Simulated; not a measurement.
Structure relaxation of Tl₂Au

The calculation used an electronic-structure code, DFT PBE, scalar-relativistic, plane waves, PAW.

Tl₂Au was placed on the sites of a reported ThCu2 cell (P6/mmm, No. 191), with Au in place of Th, Tl in place of Cu, at a guessed volume.

The final relaxation ran on this input, with the default PAW datasets:

```yaml
crystal:
  lattice:
    - [5.6500248158, 0.0, 0.0]
    - [-2.8250124079, 4.8930650225, 0.0]
    - [0.0, 0.0, 2.9653362983]
  atoms:
    - { symbol: Tl, position: [0.3333333333, 0.6666666667, 0.5] }
    - { symbol: Tl, position: [0.6666666667, 0.3333333333, 0.5] }
    - { symbol: Au, position: [0.0, 0.0, 0.0] }
basis:
  ecutwfc: 420
kpoints:
  mp_grid: { grid: [12, 12, 16] }
hamiltonian:
  xc: pbe
scf:
  occupations: { method: gaussian, width: 0.1 }
output:
  forces: true
  stress: true
  eigenvalues: true
relax:
  adjacent_minimum: "off"
  f_tol: 0.01
  max_steps: 80
  cell: { stress_tol: 0.05 }
```

Launched as:

```bash
dft run input.yaml --threads 1 --pin off --max-ram 2560MiB --backend cpu --events-out ev --progress --plain --runs-dir out
```

Time: 2 min on 1 thread of Arm Neoverse V1 (shared host), peak memory 0.56 GiB.

The program printed at the end:

```
SCF converged after 6 iterations
Free energy (F): -36037.181948 eV
Harris-Foulkes:  -36037.181948 eV  (|F-HF|=7.28e-12)
Internal energy: -36037.175855 eV  (E = F + TS)
E sigma→0 (E₀):  -36037.178901 eV
Entropy (-TS):   -0.006093 eV (-2.031 meV/atom)
Fermi energy:    11.302956 eV
--- Per-component energies (eV) ---
  E_band       = -332.439898
  E_kinetic    = 1271.571272
  E_local      = -4230.345289  (includes V_loc(G=0)·N_el)
  E_nonlocal   = 708.574714
  E_hartree    = 1691.869759
  E_xc         = -688.756895
  E_vxc        = -558.304983  (∫ρ·V_xc dr)
  E_paw        = -30035.076718  (= ΣΔE_a)
  E_vpaw       = -907.676680  (= ΣTr[D̂ρ^β])
  E_aug_tail   = 0.001482  (compensation charges beyond the density's cutoff)
  E_ewald      = -4755.014180
  E_smearing   = -0.006093  (= −TS)
  E_closure    = 0.000000  (closes the sum)
  Σ components = -36037.181948   (vs F -36037.181948, Δ=0.00e0)
--- Forces (eV/Å), atoms counted from 1 ---
  atom   1  Tl     0.00000000     0.00000000     0.00000000
  atom   2  Tl     0.00000000     0.00000000     0.00000000
  atom   3  Au     0.00000000     0.00000000     0.00000000
  max |Σ_I F_I| component: 9.25e-18 eV/Å
--- Stress (GPa, compression-positive) ---
       -0.019306       0.000000       0.000000
        0.000000      -0.019306       0.000000
        0.000000       0.000000      -0.018053
  P = ⅓ Tr σ = -0.0189 GPa (-0.189 kbar)
--- Relaxed structure (5 steps of the walk, 5 accepted, 1 SCFs on fresh bases) ---
  F+E_penalty+E_count = -36037.18194752 eV   max|allowed force component| = 1.033e-16 eV/Å   (the final SCF, on the basis selected at the relaxed cell)
  cell:  # Å, volume = 80.8060 Å³
    - [5.448653, 0.0, 0.0]
    - [-2.724326, 4.718671, 0.0]
    - [0.0, 0.0, 3.142930]
  atoms:
    - { symbol: Tl, position: [0.333333, 0.666667, 0.5] }
    - { symbol: Tl, position: [0.666667, 0.333333, 0.5] }
    - { symbol: Au, position: [0.000000, 0.000000, 0.0] }
```

Absolute energies hang on the potentials; compare differences alone.

The result has space group P6/mmm (No. 191). Tl is coordinated by 5 Tl at 3.14–3.15 Å and 6 Au at 3.52 Å; Au is coordinated by 2 Au at 3.14 Å and 12 Tl at 3.52 Å.

Against the elements it lies at 0.15 eV/atom. Formation energies are uncorrected and refer to the elements' standard structures at the same level.

For metals, differences of a few meV/atom aren't resolved. Spin–orbit coupling is left out.

A structure relaxed within its symmetry needn't be a true minimum.